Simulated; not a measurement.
Compare A (`O=C/C=C\O`) with its isomer B (`C1=COCO1`).

Isolated molecules relaxed with PBE0-D4/def2-TZVP; ΔE leaves out vibrations. CCSD(T)/CBS adds triple-zeta CCSD(T) − MP2 to the extrapolated MP2 energy (def2 sets, frozen cores). DFT in def2-TZVPP. Each species was taken in one conformer, which may not be the lowest.

Question: Which isomer does CCSD(T)/CBS put lower? Give the gap. (Best estimate.)

Answer: The calculation gave: A, by 22.7 kcal/mol.

Question: Give E(B) − E(A) in kcal/mol with PBE0-D4, HF/def2-TZVPP, CCSD(T)/def2-TZVPP, CCSD(T)/def2-SVP, ωB97M-V, B2PLYP, BLYP-D4. (An estimate is asked.)

Answer: the program gave: PBE0-D4 24.2, HF/def2-TZVPP 21.5, CCSD(T)/def2-TZVPP 22.7, CCSD(T)/def2-SVP 25.2, ωB97M-V 23.3, B2PLYP 26.6, BLYP-D4 30.7. None reverses the order clearly.

Question: Does the order hold for the free energy at 298.15 K (harmonic terms from PBE0-D4)? (Estimate.)

Answer: Computed: Yes: G(B) − G(A) = +23.9 kcal/mol, for one conformer each.

Largest T1 diagnostic: 0.018.

From PBE to PBE0 (25 % exact exchange), in def2-TZVPP and without D4, E(B) − E(A) moves by −3.7 kcal/mol. In def2-TZVPP, CCSD(T) changes the Hartree–Fock value by +1.1 kcal/mol (the triples alone add +1.5 kcal/mol) and MP2 changes it by +2.8 kcal/mol.

Wall-clock times of runs on species here (9 atoms): BLYP-D4/def2-TZVPP single point (2 runs), 1.5 to 2.6 s each; CCSD(T)/def2-SVP single point (2 runs), 3 to 5.5 s each; PBE0-D4/def2-TZVP relaxation (2 runs), 21 to 29 s each; PBE0-D4/def2-TZVP vibrational analysis (2 runs), 84 s to 2.4 min each. They ran on 2 threads of Arm Neoverse V1 (where recorded). Some hosts were shared, and the program was a development build.
